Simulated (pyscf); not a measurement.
This saddle point was located with ωB97X-D3(BJ)/def2-SVP in PySCF.

```xyz
8

C     -0.0872     0.2621    -0.0015
B     -0.8252    -1.0786     0.2308
H      0.1760     0.5456     1.2253
H     -0.6651     1.1462    -0.3029
H      0.9215     0.2493    -0.4358
H     -0.2059    -2.1177     0.2839
H     -2.0191    -1.0945     0.4320
H      0.4738     0.9410     2.1090
```
Charge 0, spin multiplicity 2.

Surface: doublet, charge 0. Lowest wavenumbers (cm⁻¹): 1461i, 215, 291, 602, 678.

Task: Name the species on either side of this saddle.

Result: `[BH2][CH3]` + `[H]` [doublet] <-> `[BH2][CH2]` [doublet] + `[H][H]`, a hydrogen abstraction read from left to right: C–H broken and H–H formed. At ωB97M-D3(BJ)/def2-TZVP it lies +32.0 kJ/mol from the left side and +65.8 kJ/mol from the right (each side as separated species at their lowest minima found). This is the saddle that the search found; another between the same sides may lie lower. The angle at the transferred H is 168°.
